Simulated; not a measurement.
`OC(O)=CF`, charge 0, multiplicity 1.

Task: Give a relaxed structure at PBE0-D4/def2-TZVP (the Gaussian-basis code of the program). (Estimate.)

Result: the program gave:
Z-matrix (Å, degrees):
```
C
O 1 1.339
C 1 1.329 2 122.5
O 1 1.348 2 113.2 3 178.8
H 2 0.964 1 107.9 3 158.6
F 3 1.359 1 117.7 2 176.0
H 3 1.077 1 126.3 2 -2.6
H 4 0.965 1 108.3 2 177.5
```

Wall time of a run on this molecule: PBE0-D4/def2-TZVP vibrational analysis, 64 s. It ran on 2 threads of Intel Xeon Platinum 8581C. Shared host; development build.
